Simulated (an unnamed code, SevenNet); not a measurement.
**Enthalpy of formation of fluorite SrCl2: levels of theory against measurement**

Reference value: -2.864 eV/atom (measured, 298 K, copied from a table, unchecked, not corrected to a static lattice; as tabulated in NASA TM-4513).

```csv
level (code),value (eV/atom),difference (eV/atom)
SevenNet-0 (SevenNet),-2.579,+0.285
LDA (unnamed code),-2.750,+0.114
PBE (unnamed code),-2.541,+0.323
PBEsol (unnamed code),-2.577,+0.287
PBE-D4 (unnamed code),-2.674,+0.190
r²SCAN (unnamed code),-2.855,+0.009
HSE06 (unnamed code),-2.677,+0.187
```

Leaving aside SevenNet-0, which is fitted to PBE and PBE+U energies, the best agreement in this table is that of r²SCAN (+0.009 eV/atom). PBE (+0.323 eV/atom) lies farthest from it. Of these only r²SCAN lands within 0.1 eV/atom.

The reference has no zero-point or thermal correction, while the calculations are for a static lattice, so the differences are not the levels' errors alone.  SevenNet-0: a reference is a gas molecule, outside the model's training data. PBE-D4: an interatomic distance lies near a switch of the dispersion term, which can move the relaxed cell. HSE06: hybrids on metals (here the Sr reference) are sensitive to the k mesh and can open a false gap. Each level is taken at its own relaxed cell. The unnamed code's density-functional and Hartree–Fock values are scalar-relativistic unless marked +SOC, with PAW data made under PBE.

Machine-learned potentials (SevenNet-0) are trained on DFT data, which may include these solids.

Differences are worked out from the printed values.

The unnamed code is a quantum-chemistry and plane-wave program.
